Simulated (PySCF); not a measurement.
Job for PySCF: R-HF/3-21G on CH2O (SMILES C=O), a point of a bond scan (R = 1.199 Å).

```python
from pyscf import gto, scf, dft, mp
from pyscf.data.elements import chemcore

mol = gto.M(
    atom='''
    C    -0.51670530    0.09829819    0.00047900
    O     0.66102864   -0.12575431   -0.00061280
    H    -1.26944100   -0.71409007    0.00072611
    H    -0.91855633    1.13033542    0.00130223
    ''',
    basis='3-21g',
    charge=0, spin=0, verbose=3, max_memory=1800)
mf = scf.RHF(mol)
mf.conv_tol = 1e-8
mf.max_cycle = 100
mf.kernel()
if not mf.converged:
    mf = mf.newton().run(mf.mo_coeff, mf.mo_occ)
```

**Question.** Give the final energy of this run.

**Answer.** -113.2209 hartree.
